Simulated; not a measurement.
Energy of wurtzite CdSe less that of zinc-blende CdSe, by level of theory

No measured value is used here.

| level (code) | value (meV/atom) |
|---|---|
| LDA | 1 |
| PBE | 1 |
| PBEsol | 1 |
| PBE-D4 | 1 |
| rVV10 | 2 |

Each level is taken at its own relaxed cell. The program's density-functional and Hartree–Fock values are scalar-relativistic unless marked +SOC, with PAW data made under PBE.

The program is a code for electronic structure.
